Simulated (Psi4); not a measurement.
# C2H5O− (ethanolate): TPSSh/def2-SVPD

Aim: the vertical ionisation energy of C2H5O− (ethanolate) at TPSSh/def2-SVPD, from 2 runs. 

The calculation is run with Psi4 1.11.

2 further runs of the same task are left out: 2 set aside as unsound or not needed. Runs told in other sessions of the task aren't counted.

## (1) The system as given

C2H5O− has 8 atoms, charge -1, and is taken as a singlet. SMILES: `CC[O-]`. Geometry: relaxed at PBE0-D4/def2-TZVPD.

Bond lengths: C1–C2 1.548 Å, C2–O3 1.325 Å, C1–H4 1.103 Å, C1–H5 1.097 Å, C1–H6 1.097 Å, C2–H7 1.138 Å, C2–H8 1.138 Å. Some angles: C1–C2–O3 114.4°, C1–C2–H7 104.5°, C1–C2–H8 104.5°, O3–C2–H7 114.8°, O3–C2–H8 114.8°, C2–C1–H4 112.2°, C2–C1–H5 109.5°, C2–C1–H6 109.5°, H7–C2–H8 102.5°, H4–C1–H5 108.9°.

## (2) The energy at TPSSh/def2-SVPD

Input file c2h5o.dat:

```
memory 2.2 GB

molecule m {
  -1 1
  C     -0.440680     0.576090    -0.258010
  C      0.455590    -0.573780     0.261950
  O      1.696460    -0.210870     0.553250
  H     -1.463760     0.234370    -0.488810
  H      0.003400     1.006710    -1.163790
  H     -0.492690     1.370710     0.496300
  H      0.369470    -1.383990    -0.532330
  H     -0.127780    -1.019260     1.131420
  symmetry c1
}

set reference rks
set puream true
set e_convergence 1e-09
set d_convergence 1e-08
set scf_type pk
set dft_radial_points 99
set dft_spherical_points 590

energy_value, wavefunction = energy("tpssh/def2-SVPD", return_wfn=True)
print_variables()
```

The run is started by

```
$ psi4 -i c2h5o.dat -o c2h5o.out -n 1
```

c2h5o.out, shortened:

```text
[...]
  Running in c1 symmetry.
[...]
  Nuclear repulsion =   74.411617335371673
[...]
  Multiplicity = 1
[...]
  Nalpha       = 13
  Nbeta        = 13
[...]
    Number of basis functions: 103
[...]
   @RKS iter   1:  -153.81184498592756   -7.97128e-02   9.61099e-03 DIIS/ADIIS
[...]
   @RKS iter  12:  -154.32980826027693   -2.95586e-12   2.19211e-09 DIIS
[...]
    Orbital Energies [Eh]
    ---------------------
    Doubly Occupied:
       1A    -18.741563     2A     -9.945014     3A     -9.924795
       4A     -0.665764     5A     -0.493048     6A     -0.342248
       7A     -0.225636     8A     -0.207059     9A     -0.153085
      10A     -0.136225    11A     -0.105162    12A      0.042342
      13A      0.044988
[...]
  @RKS Final Energy:  -154.32980826027693
   => Energetics <=
    Nuclear Repulsion Energy =             74.4116173353716732
    One-Electron Energy =                -362.4547696588423378
    Two-Electron Energy =                 153.1443024083437194
    DFT Exchange-Correlation Energy =     -19.4309583451499783
    Empirical Dispersion Energy =           0.0000000000000000
    VV10 Nonlocal Energy =                  0.0000000000000000
    Total Energy =                       -154.3298082602769341
[...]
 Multipole Moments:
 ------------------------------------------------------------------------------------
     Multipole            Electronic (a.u.)      Nuclear  (a.u.)        Total (a.u.)
 ------------------------------------------------------------------------------------
 L = 1.  Multiply by 2.5417464519 to convert [e a0] to [Debye]
 Dipole X            :          3.0066295           -4.2623356           -1.2557061
 Dipole Y            :         -0.2986916            0.5211216            0.2224300
 Dipole Z            :          0.9640624           -1.3881322           -0.4240698
 Magnitude           :                                                    1.3439152
[...]
```

It took 35 s on 1 thread of Intel Xeon 6975P-C (Granite Rapids), shared host; peak memory 1.1 GiB.

## (3) Doublet neutral C2H5O: energy and gradient at UTPSSh/def2-SVPD

Input file calc.in:

```
memory 2.2 GB

molecule geom {
  0 2
  C     -0.83276451     1.08865232    -0.48756824
  C      0.86094033    -1.08428706     0.49501376
  O      3.20584478    -0.39848655     1.04549098
  H     -2.76610551     0.44289511    -0.92371703
  H      0.00642507     1.90240619    -2.19924437
  H     -0.93104916     2.59026650     0.93787108
  H      0.69819711    -2.61536206    -1.00595791
  H     -0.24146920    -1.92612225     2.13807393
  units au
  symmetry c1
  no_reorient
  no_com
}

set basis def2-SVPD
set reference uks
set puream true
set e_convergence 1e-09
set d_convergence 1e-08
set scf_type pk
set dft_radial_points 99
set dft_spherical_points 590
set maxiter 100

e_tot, wfn = gradient('tpssh', return_wfn=True)
oeprop(wfn, 'WIBERG_LOWDIN_INDICES', 'LOWDIN_CHARGES', 'MULLIKEN_CHARGES')
```

The run is started by

```
$ psi4 calc.in calc.out -n 1
```

calc.out, shortened:

```text
[...]
  Running in c1 symmetry.
[...]
  Nuclear repulsion =   74.411617366129448
[...]
  Multiplicity = 2
[...]
  Nalpha       = 13
  Nbeta        = 12
[...]
    Number of basis functions: 103
[...]
   @UKS iter   1:  -154.01621962876396   -2.84088e-01   6.67210e-03 DIIS/ADIIS
[...]
   @UKS iter  13:  -154.26975760443480   -8.18545e-12   6.35312e-09 DIIS
[...]
   @S^2 Observed:                7.549655084E-01
[...]
  @UKS Final Energy:  -154.26975760443480
   => Energetics <=
    Nuclear Repulsion Energy =             74.4116173661294482
    One-Electron Energy =                -355.8272739833483911
    Two-Electron Energy =                 146.3377111932945809
    DFT Exchange-Correlation Energy =     -19.1918121805104640
    Empirical Dispersion Energy =           0.0000000000000000
    VV10 Nonlocal Energy =                  0.0000000000000000
    Total Energy =                       -154.2697576044348011
  UHF NO Occupations:
  HONO-2 :   11  A 1.9994178
  HONO-1 :   12  A 1.9986654
[...]
 Multipole Moments:
 ------------------------------------------------------------------------------------
     Multipole            Electronic (a.u.)      Nuclear  (a.u.)        Total (a.u.)
 ------------------------------------------------------------------------------------
 L = 1.  Multiply by 2.5417464519 to convert [e a0] to [Debye]
 Dipole X            :        -23.3492783           22.5818115           -0.7674668
 Dipole Y            :          2.5255818           -2.7676174           -0.2420356
 Dipole Z            :         -7.5319486            7.3556267           -0.1763219
 Magnitude           :                                                    0.8238179
[...]
  -Total Gradient:
     Atom            X                  Y                   Z
    ------   -----------------  -----------------  -----------------
       1       -0.003976481996    -0.001715425450    -0.000820885094
       2        0.052968540793    -0.006842716911     0.017328366520
       3       -0.017468043389     0.008186444407    -0.007015066376
       4       -0.001968403631     0.000754198537    -0.000753096790
       5        0.000566747384    -0.000805709696     0.002312083444
       6        0.001599252586    -0.001556904168    -0.001138982982
       7       -0.013491059309    -0.000740810301    -0.012874927397
       8       -0.018224919909     0.002728942382     0.002962434129
[...]
```

Run time: 66 s. Hardware: 1 thread of Intel Xeon 6975P-C (Granite Rapids), shared host; peak memory 1.1 GiB.

## (4) What came out

Level: TPSSh/def2-SVPD.

```
                                                             quantity          value
                                         singlet C2H5O−: total energy  -154.32981 Eh
                                          singlet C2H5O−: HOMO energy        1.22 eV
                                          singlet C2H5O−: LUMO energy        4.89 eV
singlet C2H5O−: HOMO–LUMO gap (to an unbound level, set by the basis)        3.66 eV
                                  doublet neutral C2H5O: total energy  -154.26976 Eh
                                 doublet neutral C2H5O: dipole moment         2.09 D
            doublet neutral C2H5O: HOMO energy (highest over α and β)       -6.78 eV
             doublet neutral C2H5O: LUMO energy (lowest over α and β)       -4.62 eV
                                          doublet neutral C2H5O: ⟨S²⟩          0.755
                      doublet neutral C2H5O: largest force on an atom     2.887 eV/Å
                  vertical detachment energy (to the doublet neutral)       1.634 eV
```

Removing an electron at fixed nuclei costs 1.63 eV (158 kJ/mol). The negative HOMO energy of the first species, -1.22 eV, lies 2.86 eV below that difference. The HOMO (singlet C2H5O−) lies at positive energy, 1.22 eV, from the functional's self-interaction, a short basis or an electron that isn't bound; only total energies against the neutral tell.
